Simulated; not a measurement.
The structure below was handed to an optimiser as a first guess. BeF2, multiplicity 3; pre-relaxed with r2SCANh/def2-TZVP. The geometry shown is the pre-relaxed one.

```xyz
3

Be    -0.0784     0.7332    -0.2660
F      0.9241    -0.4212    -0.2785
F     -0.8457    -0.3120     0.5445
```
Charge 0, spin multiplicity 3.

Method: frozen-core CCSD(T)/def2-TZVP, unrestricted.

The run did not converge; its last values are not results. Cause: geometry relaxation stalled after 42 steps at max|allowed force component| = 3.80e0 eV/Å: a line search along the steepest descent rejected every trial down to a displacement of 2.4e-5 Å, where the energy changed by +6.91e-3 eV against the -2.43e-4 eV the ….

It made 42 energy evaluations.
